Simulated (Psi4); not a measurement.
# C2H3Al (AlH2(CCH)) at r2SCAN/def2-TZVP

Aim: the energy change on altering one bond length of C2H3Al (AlH2(CCH)) at r2SCAN/def2-TZVP, from 2 runs. 

The calculation is run with Psi4 1.11.

4 further runs of the same task are left out: 1 that didn't finish, 3 set aside as unsound or not needed.

## 1. The molecule

C2H3Al: 6 atoms, total charge 0, spin state singlet. As SMILES, `[H][Al]([H])[C]#C`. The shape comes from GFN2-xTB, which is rough for such elements, and wasn't checked as a minimum.

Bond lengths: Al1–C4 1.944 Å, C4–C5 1.214 Å, Al1–H2 1.550 Å, Al1–H3 1.551 Å, C5–H6 1.056 Å. Angles: Al1–C4–C5 179.8°, H2–Al1–C4 122.5°, H3–Al1–C4 122.6°, C4–C5–H6 179.9°, H2–Al1–H3 114.9°.

## 2. Energy and forces at r2SCAN/def2-TZVP

The input, calc.py:

```python
import psi4

psi4.set_memory('1600 MB')
psi4.set_num_threads(1)
psi4.set_output_file('output.dat', False)

geom = psi4.geometry("""
0 1
Al     0.636700     1.104060     0.008270
H      2.184640     1.168380     0.055200
H     -0.074300     2.481620    -0.025410
C     -0.337220    -0.577860    -0.007010
C     -0.942540    -1.629920    -0.012640
H     -1.467290    -2.546290    -0.018410
units angstrom
symmetry c1
""")

psi4.set_options({
    'basis': 'def2-TZVP',
    'puream': True,
    'e_convergence': 1e-09,
    'd_convergence': 1e-08,
    'scf_type': 'pk',
    'dft_radial_points': 99,
    'dft_spherical_points': 590,
})

energy_value, wavefunction = psi4.gradient('R2SCAN', return_wfn=True)
psi4.oeprop(wavefunction, 'WIBERG_LOWDIN_INDICES', 'MULLIKEN_CHARGES', 'MAYER_INDICES')
print('gradient / Eh bohr^-1')
print(energy_value.np.round(6))
print(f'energy = {wavefunction.energy():.10f} Eh')
for k, v in sorted(psi4.core.scalar_variables().items()):
    print(f'{k:45s} {v:18.10f}')
```

The run is started by

```sh
$ python calc.py
```

output.dat:

```text
Psi4 1.11 release

gradient() will perform analytic gradient computation.

   => Loading Basis Set <=

    Name: DEF2-TZVP
    Role: ORBITAL
    Keyword: BASIS

         ---------------------------------------------------------
                                   SCF
                              RKS Reference
                        1 Threads,   1525 MiB Core
         ---------------------------------------------------------

  ==> Geometry <==

    Molecular point group: c1
    Full point group: C1

    Geometry (in Angstrom), charge = 0, multiplicity = 1:

       Center              X                  Y                   Z               Mass
    ------------   -----------------  -----------------  -----------------  -----------------
         AL           0.590961515679     1.022433800880     0.008292102161    26.981538530000
         H            2.138901515679     1.086753800880     0.055222102161     1.007825032230
         H           -0.120038484321     2.399993800880    -0.025387897839     1.007825032230
         C           -0.382958484321    -0.659486199120    -0.006987897839    12.000000000000
         C           -0.988278484321    -1.711546199120    -0.012617897839    12.000000000000
         H           -1.513028484321    -2.627916199120    -0.018387897839     1.007825032230

  Running in c1 symmetry.

  Rotational constants: A =      4.89508  B =      0.15475  C =      0.15001 [cm^-1]
  Rotational constants: A = 146750.69583  B =   4639.35811  C =   4497.18894 [MHz]
  Nuclear repulsion =   68.903994349311347

  Charge       = 0
  Multiplicity = 1
  Electrons    = 28
  Nalpha       = 14
  Nbeta        = 14

  ==> Algorithm <==

  SCF Algorithm Type is PK.
  DIIS enabled.
  MOM disabled.
  Fractional occupation disabled.
  Guess Type is SAD.
  Energy threshold   = 1.00e-09
  Density threshold  = 1.00e-08
  Integral threshold = 1.00e-12

  ==> Primary Basis <==

  Basis Set: DEF2-TZVP
    Blend: DEF2-TZVP
    Number of shells: 47
    Number of basis functions: 117
    Number of Cartesian functions: 132
    Spherical Harmonics?: true
    Max angular momentum: 3

  ==> DFT Potential <==

   => LibXC <=

    Version 7.1.2

   => Composite Functional: R2SCAN <=

    r2SCAN Meta-GGA XC Functional  (0.1021/acs.jpclett.0c02405)

    Deriv               =              1
    GGA                 =           TRUE
    Meta                =           TRUE

    Exchange Hybrid     =          FALSE
    MP2 Hybrid          =          FALSE

   => Exchange Functionals <=

    1.0000   XC_MGGA_X_R2SCAN

   => Correlation Functionals <=

    1.0000   XC_MGGA_C_R2SCAN

   => LibXC Density Thresholds  <==

    XC_MGGA_C_R2SCAN:  1.00E-15
    XC_MGGA_X_R2SCAN:  1.00E-11

   => Molecular Quadrature <=

    Radial Scheme          =       TREUTLER
    Pruning Scheme         =           NONE
    Nuclear Scheme         =       TREUTLER

    Blocking Scheme        =         OCTREE
    BS radius alpha        =              1
    Pruning alpha          =              1
    Radial Points          =             99
    Spherical Points       =            590
    Total Points           =         336017
    Total Blocks           =           2463
    Max Points             =            256
    Max Functions          =            116
    Weights Tolerance      =       1.00E-15

  ==> Integral Setup <==

  Using in-core PK algorithm.
   Calculation information:
      Number of atoms:                   6
      Number of AO shells:              47
      Number of primitives:             85
      Number of atomic orbitals:       132
      Number of basis functions:       117

      Integral cutoff                 1.00e-12
      Number of threads:                 1

  Performing in-core PK
  Using 47658312 doubles for integral storage.
  We computed 561589 shell quartets total.
  Whereas there are 636756 unique shell quartets.

  ==> DiskJK: Disk-Based J/K Matrices <==

    J tasked:                  Yes
    K tasked:                   No
    wK tasked:                  No
    Memory [MiB]:             1029
    Schwarz Cutoff:          1E-12

  Cached 5.0% of DFT collocation blocks in 0.116 [GiB].

  Minimum eigenvalue in the overlap matrix is 2.5060711913E-05.
  Reciprocal condition number of the overlap matrix is 4.1613043501E-06.
    Using symmetric orthogonalization.

  ==> Pre-Iterations <==

  SCF Guess: Superposition of Atomic Densities via on-the-fly atomic UHF (no occupation information).

   -------------------------
    Irrep   Nso     Nmo
   -------------------------
     A        117     117
   -------------------------
    Total     117     117
   -------------------------

  ==> Iterations <==

                        Total Energy        Delta E     RMS |[F,P]|

   @RKS iter SAD:  -319.54079264519044   -3.19541e+02   0.00000e+00
   @RKS iter   1:  -320.03196804699144   -4.91175e-01   6.30596e-03 ADIIS/DIIS
   @RKS iter   2:  -319.58872396724598    4.43244e-01   8.88915e-03 ADIIS/DIIS
   @RKS iter   3:  -320.30492025355466   -7.16196e-01   1.24163e-03 ADIIS/DIIS
   @RKS iter   4:  -320.30823876999426   -3.31852e-03   1.30335e-03 ADIIS/DIIS
   @RKS iter   5:  -320.31904478440117   -1.08060e-02   5.46912e-04 ADIIS/DIIS
   @RKS iter   6:  -320.32114980019429   -2.10502e-03   3.36518e-05 DIIS
   @RKS iter   7:  -320.32115863197845   -8.83178e-06   5.63332e-06 DIIS
   @RKS iter   8:  -320.32115890930055   -2.77322e-07   7.42241e-07 DIIS
   @RKS iter   9:  -320.32115891418744   -4.88689e-09   1.47213e-07 DIIS
   @RKS iter  10:  -320.32115891440469   -2.17256e-10   3.06886e-08 DIIS
   @RKS iter  11:  -320.32115891441225   -7.56017e-12   6.13450e-09 DIIS
  Energy and wave function converged.

  ==> Post-Iterations <==

   Electrons on quadrature grid:
      Ntotal   =   28.0000000964 ; deviation = 9.639e-08

    Orbital Energies [Eh]
    ---------------------

    Doubly Occupied:

       1A    -55.759329     2A    -10.044782     3A    -10.026970
       4A     -4.072263     5A     -2.616354     6A     -2.605780
       7A     -2.605567     8A     -0.712935     9A     -0.519508
      10A     -0.415810    11A     -0.327156    12A     -0.289119
      13A     -0.273885    14A     -0.261425

    Virtual:

      15A     -0.086250    16A     -0.019807    17A      0.019129
      18A      0.023853    19A      0.059194    20A      0.101955
      21A      0.113303    22A      0.119329    23A      0.138981
      24A      0.151929    25A      0.196798    26A      0.197072
      27A      0.230620    28A      0.234331    29A      0.285161
      30A      0.286120    31A      0.312219    32A      0.320446
      33A      0.364056    34A      0.371040    35A      0.408031
      36A      0.419185    37A      0.431628    38A      0.462323
      39A      0.523298    40A      0.566386    41A      0.613202
      42A      0.623971    43A      0.681870    44A      0.695999
      45A      0.716899    46A      0.718241    47A      0.723847
      48A      0.728394    49A      0.785332    50A      0.807206
      51A      0.811664    52A      0.838146    53A      0.872083
      54A      0.910765    55A      0.971526    56A      1.009139
      57A      1.034487    58A      1.036385    59A      1.041627
      60A      1.116107    61A      1.295346    62A      1.392517
      63A      1.411251    64A      1.422159    65A      1.518466
      66A      1.520277    67A      1.648766    68A      1.668430
      69A      1.670295    70A      1.758447    71A      1.786825
      72A      1.894864    73A      1.949309    74A      1.975436
      75A      1.990700    76A      2.025108    77A      2.178192
      78A      2.206371    79A      2.323569    80A      2.353290
      81A      2.399009    82A      2.417281    83A      2.564155
      84A      2.580966    85A      2.596466    86A      2.596942
      87A      2.631149    88A      2.751991    89A      2.788510
      90A      2.845087    91A      2.855674    92A      2.913299
      93A      2.976361    94A      3.026362    95A      3.034696
      96A      3.047830    97A      3.055994    98A      3.177257
      99A      3.188301   100A      3.221788   101A      3.262976
     102A      3.528554   103A      3.700161   104A      3.716033
     105A      3.815513   106A      3.835084   107A      4.301884
     108A      4.723480   109A      4.746022   110A      4.796721
     111A      5.411150   112A      7.740078   113A      9.194278
     114A      9.291467   115A      9.572317   116A     22.146388
     117A     22.734036

    Final Occupation by Irrep:
              A
    DOCC [    14 ]
    NA   [    14 ]
    NB   [    14 ]

  @RKS Final Energy:  -320.32115891441225

   => Energetics <=

    Nuclear Repulsion Energy =             68.9039943493113469
    One-Electron Energy =                -577.7484938675198691
    Two-Electron Energy =                 219.0055603537360582
    DFT Exchange-Correlation Energy =     -30.4822197499397944
    Empirical Dispersion Energy =           0.0000000000000000
    VV10 Nonlocal Energy =                  0.0000000000000000
    Total Energy =                       -320.3211589144122513

Computation Completed

Properties will be evaluated at   0.000000,   0.000000,   0.000000 [a0]

Properties computed using the SCF density matrix

 Multipole Moments:

 ------------------------------------------------------------------------------------
     Multipole            Electronic (a.u.)      Nuclear  (a.u.)        Total (a.u.)
 ------------------------------------------------------------------------------------

 L = 1.  Multiply by 2.5417464519 to convert [e a0] to [Debye]
 Dipole X            :         -0.0698371           -0.0738648           -0.1437018
 Dipole Y            :         -0.1079290           -0.1430968           -0.2510258
 Dipole Z            :         -0.0040790            0.0030403           -0.0010387
 Magnitude           :                                                    0.2892495

 ------------------------------------------------------------------------------------

	total time  =         58 seconds =       0.97 minutes

         ------------------------------------------------------------
                                   SCF GRAD
         ------------------------------------------------------------

  ==> Geometry <==

    Molecular point group: c1
    Full point group: C1

    Geometry (in Angstrom), charge = 0, multiplicity = 1:

       Center              X                  Y                   Z               Mass
    ------------   -----------------  -----------------  -----------------  -----------------
         AL           0.590961515679     1.022433800880     0.008292102161    26.981538530000
         H            2.138901515679     1.086753800880     0.055222102161     1.007825032230
         H           -0.120038484321     2.399993800880    -0.025387897839     1.007825032230
         C           -0.382958484321    -0.659486199120    -0.006987897839    12.000000000000
         C           -0.988278484321    -1.711546199120    -0.012617897839    12.000000000000
         H           -1.513028484321    -2.627916199120    -0.018387897839     1.007825032230

  Nuclear repulsion =   68.903994349311347

  ==> Basis Set <==

  Basis Set: DEF2-TZVP
    Blend: DEF2-TZVP
    Number of shells: 47
    Number of basis functions: 117
    Number of Cartesian functions: 132
    Spherical Harmonics?: true
    Max angular momentum: 3

  ==> DirectJKGrad: Integral-Direct SCF Gradients <==

    Gradient:                    1
    J tasked:                  Yes
    K tasked:                   No
    wK tasked:                  No
    Integrals threads:           1
    Schwarz Cutoff:          1E-12

  ==> DFT Potential <==

   => LibXC <=

    Version 7.1.2

   => Composite Functional: R2SCAN <=

    r2SCAN Meta-GGA XC Functional  (0.1021/acs.jpclett.0c02405)

    Deriv               =              1
    GGA                 =           TRUE
    Meta                =           TRUE

    Exchange Hybrid     =          FALSE
    MP2 Hybrid          =          FALSE

   => Exchange Functionals <=

    1.0000   XC_MGGA_X_R2SCAN

   => Correlation Functionals <=

    1.0000   XC_MGGA_C_R2SCAN

   => LibXC Density Thresholds  <==

    XC_MGGA_C_R2SCAN:  1.00E-15
    XC_MGGA_X_R2SCAN:  1.00E-11

   => Molecular Quadrature <=

    Radial Scheme          =       TREUTLER
    Pruning Scheme         =           NONE
    Nuclear Scheme         =       TREUTLER

    Blocking Scheme        =         OCTREE
    BS radius alpha        =              1
    Pruning alpha          =              1
    Radial Points          =             99
    Spherical Points       =            590
    Total Points           =         336017
    Total Blocks           =           2463
    Max Points             =            256
    Max Functions          =            116
    Weights Tolerance      =       1.00E-15

  -Total Gradient:
     Atom            X                  Y                   Z
    ------   -----------------  -----------------  -----------------
       1        0.007284597565     0.012339474175     0.000142734570
       2       -0.008719270097     0.004606196072    -0.000308791111
       3        0.008275519421    -0.005110052926     0.000296236345
       4       -0.006902727331    -0.011976952528    -0.000175917916
       5       -0.003901257435    -0.006631512030     0.000013140336
       6        0.004005177915     0.006847329726     0.000033021058

	total time  =         15 seconds =       0.25 minutes

Properties will be evaluated at   0.000000,   0.000000,   0.000000 [a0]
OEProp: No title given, name of density matrix used for the following properties is 'SCF density'
  Mulliken Charges: (a.u.)
   Center  Symbol    Alpha    Beta     Spin     Total
       1    AL     6.22264  6.22264  0.00000  0.55471
       2     H     0.55856  0.55856  0.00000 -0.11712
       3     H     0.55851  0.55851  0.00000 -0.11702
       4     C     3.15497  3.15497  0.00000 -0.30993
       5     C     3.09644  3.09644  0.00000 -0.19288
       6     H     0.40888  0.40888  0.00000  0.18223

   Total alpha = 14.00000, Total beta = 14.00000, Total charge =  0.00000

  Mayer Bond Indices:

  Irrep: 1 Size: 6 x 6

                 1                   2                   3                   4                   5

    1     0.00000000000000     0.93701307860328     0.93700205741781     0.89538305963189     0.15329896884610
    2     0.93701307860328     0.00000000000000     0.01012833734747     0.02071403337554     0.00197422838320
    3     0.93700205741781     0.01012833734747     0.00000000000000     0.02099175950126     0.00178956018557
    4     0.89538305963189     0.02071403337554     0.02099175950126     0.00000000000000     2.63148331273605
    5     0.15329896884610     0.00197422838320     0.00178956018557     2.63148331273605     0.00000000000000
    6     0.00503255870014    -0.00009401370051    -0.00010148555405     0.01514279737236     0.95784354554563

                 6

    1     0.00503255870014
    2    -0.00009401370051
    3    -0.00010148555405
    4     0.01514279737236
    5     0.95784354554563
    6     0.00000000000000

  Atomic Valences:

 #  #
 Irrep: 1
      1:    2.927729723199220
      2:    0.969735664008983
      3:    0.969810228898061
      4:    3.583714962617115
      5:    3.746389615696561
      6:    0.977823402363577

  Wiberg Bond Indices using Orthogonal Lowdin Orbitals:

  Irrep: 1 Size: 6 x 6

                 1                   2                   3                   4                   5

    1     0.00000000000000     0.94699479268927     0.94714796157644     1.11234304361961     0.36414071992243
    2     0.94699479268927     0.00000000000000     0.01678563251905     0.04767515047870     0.00699494496027
    3     0.94714796157644     0.01678563251905     0.00000000000000     0.04751696091999     0.00694333747893
    4     1.11234304361961     0.04767515047870     0.04751696091999     0.00000000000000     3.01308232999290
    5     0.36414071992243     0.00699494496027     0.00694333747893     3.01308232999290     0.00000000000000
    6     0.01295021641667     0.00023893912736     0.00023775658240     0.12494480739555     0.92172288458771

                 6

    1     0.01295021641667
    2     0.00023893912736
    3     0.00023775658240
    4     0.12494480739555
    5     0.92172288458771
    6     0.00000000000000

  Atomic Valences:

 #  #
 Irrep: 1
      1:    3.383576734224418
      2:    1.018689459774653
      3:    1.018631649076806
      4:    4.345562292406755
      5:    4.312884216942238
      6:    1.060094604109696
```

On the terminal:

```text
gradient / Eh bohr^-1
[[ 7.2850e-03  1.2339e-02  1.4300e-04]
 [-8.7190e-03  4.6060e-03 -3.0900e-04]
 [ 8.2760e-03 -5.1100e-03  2.9600e-04]
 [-6.9030e-03 -1.1977e-02 -1.7600e-04]
 [-3.9010e-03 -6.6320e-03  1.3000e-05]
 [ 4.0050e-03  6.8470e-03  3.3000e-05]]
energy = -320.3211589144 Eh
CURRENT ENERGY                                   -320.3211589144
CURRENT REFERENCE ENERGY                         -320.3211589144
DD SOLVATION ENERGY                                 0.0000000000
DFT FUNCTIONAL TOTAL ENERGY                      -320.3211589144
DFT TOTAL ENERGY                                 -320.3211589144
DFT VV10 ENERGY                                     0.0000000000
DFT XC ENERGY                                     -30.4822197499
GRID ELECTRONS ALPHA                               14.0000000482
GRID ELECTRONS BETA                                14.0000000482
GRID ELECTRONS TOTAL                               28.0000000964
NUCLEAR REPULSION ENERGY                           68.9039943493
ONE-ELECTRON ENERGY                              -577.7484938675
PCM POLARIZATION ENERGY                             0.0000000000
PE ENERGY                                           0.0000000000
SCF ITERATION ENERGY                             -320.3211589144
SCF ITERATIONS                                     11.0000000000
SCF TOTAL ENERGY                                 -320.3211589144
TWO-ELECTRON ENERGY                               219.0055603537
XC GRID RADIAL POINTS                              99.0000000000
XC GRID SPHERICAL POINTS                          590.0000000000
XC GRID TOTAL POINTS                           336017.0000000000
```

It took 75 s on 1 thread of Intel Xeon Platinum 8259CL at 2.50GHz (Skylake/Cascade Lake), shared host; peak memory 0.71 GiB.

[end of part 1 of 2]
